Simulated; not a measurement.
The input, for the program:

```yaml
crystal:
  periodic: [false, false, false]
  atoms:
    - {symbol: B, position_ang: [0.000000, 0.000000, 1.002078]}
    - {symbol: O, position_ang: [0.000000, 0.000000, -0.024922]}
    - {symbol: H, position_ang: [0.000000, 0.000000, -0.977157]}
basis:
  gaussian: {orbitals: STO-3G, fitting: {mean_field: def2-universal-jkfit}}
magnetization: {spin_polarized: false}
hamiltonian: {xc: {name: PBE0}}
correlation: {method: ccsdt_q_b, electrons: all}
scf: {omitted_lower_state_checks: [cluster_reference]}
```

```sh
$ dft run in.yaml --threads 1 --pin off --events-out ev --progress --plain --max-ram 2393MiB
```

Question: Roughly how long does this take on 1 thread of Arm Neoverse V1, shared host, and how much host memory?

Answer: 0.73 s wall and 0.08 GiB.

```
these checks for a lower state are left out or cut short: cluster_reference
170 factors; integrals over basis functions are off by at most 5.1e-3 eV
mean field evaluation 1: about -2692.7823 eV, gradient 1.4e1 eV
mean field evaluation 2: about -2692.7810 eV, gradient 1.4e1 eV
mean field evaluation 4: about -2693.3869 eV, gradient 1.4e0 eV
mean field evaluation 8: about -2693.3915 eV, gradient 2.3e-4 eV
mean field -2693.39153911 eV, -98.9803134159 hartree, gradient 7.6e-7 eV, S^2 0.000000; 0 other end points of the search recorded, 0 dependent functions left out
reference -2682.80278003 eV, -98.5911836970 hartree; 7, 7 occupied and 4, 4 virtual orbitals, 170 factors
second order -2.13048237 eV of doubles, -0.08547300 eV of singles
cycle   1  -2.31225875 eV  change   -1.0e-1 eV  update   7.1e-2
cycle   2  -2.53172118 eV  change   -2.2e-1 eV  update   2.9e-2
cycle   3  -2.62591993 eV  change   -9.4e-2 eV  update   1.3e-2
cycle   4  -2.62281380 eV  change    3.1e-3 eV  update   2.1e-3
cycle   5  -2.62279228 eV  change    2.2e-5 eV  update   5.7e-4
cycle   6  -2.62299801 eV  change   -2.1e-4 eV  update   2.7e-4
cycle   7  -2.62305277 eV  change   -5.5e-5 eV  update   1.3e-4
cycle   8  -2.62303656 eV  change    1.6e-5 eV  update   4.2e-5
cycle   9  -2.62304132 eV  change   -4.8e-6 eV  update   7.9e-6
cycle  10  -2.62304148 eV  change   -1.6e-7 eV  update   1.7e-6
perturbative correction 0.00211307 eV, 0.0000776537 hartree
Total energy: -2685.42370845 eV, -98.6875010398 hartree
Checks for a lower state left out: cluster_reference
```
